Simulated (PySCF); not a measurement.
Gas-phase reaction: 2 CF₃ + 4 C₂H₅ → 3 CH₃CHF₂ + C₄H₈ (1-butene)

Energies from PySCF, thermal terms from the rigid-rotor harmonic-oscillator model, ideal gas at 1 bar. S°(298 K) at PBE0/def2-TZVP differs from the NASA 1993 table for C₂H₅ (+9 J/mol/K), C₄H₈ (1-butene) (-15 J/mol/K); whether the harmonic model or the table's entry is off was not settled. † marks an energy on the PBE0/def2-TZVP geometry and frequencies; other levels use their own. MP2 freezes the core. 6-31G* has spherical d functions here. Open shells (unrestricted): CF₃ (multiplicity 2), C₂H₅ (multiplicity 2); the rest are closed-shell singlets. MP2 isn't extrapolated to the basis-set limit; its ΔH°(298 K) is -1036.5 kJ in def2-SVP and -1079.6 kJ in def2-TZVPP. The harmonic model lacks anharmonicity and excited electronic states, which grow with temperature; levels with a mode under 35 cm⁻¹ are left out. Internal rotation in C₂H₅, CH₃CHF₂, C₄H₈ (1-butene) is treated as a harmonic vibration of one conformer, which makes the entropy rough.

ΔH° and ΔS° at 298 K: HF/6-31G* -688 kJ, -412 J/K; M06-2X/def2-TZVP† -1045 kJ, -418 J/K; MP2/def2-TZVPP† -1080 kJ, -418 J/K; PBE/def2-SVP -990 kJ, -417 J/K.

Task: With the heat capacities included, give log10 K (1 bar) at 600, 1200, 1400, 1800, 2500 K from HF/6-31G*, M06-2X/def2-TZVP†, MP2/def2-TZVPP†, PBE/def2-SVP.

Result: 
```csv
T (K),HF/6-31G*,M06-2X/def2-TZVP†,MP2/def2-TZVPP†,PBE/def2-SVP
600,38.0,68.8,71.9,64.1
1200,7.7,23.2,24.7,20.8
1400,3.4,16.7,18.0,14.7
1800,-2.2,8.1,9.1,6.5
2500,-7.7,-0.2,0.5,-1.3
```
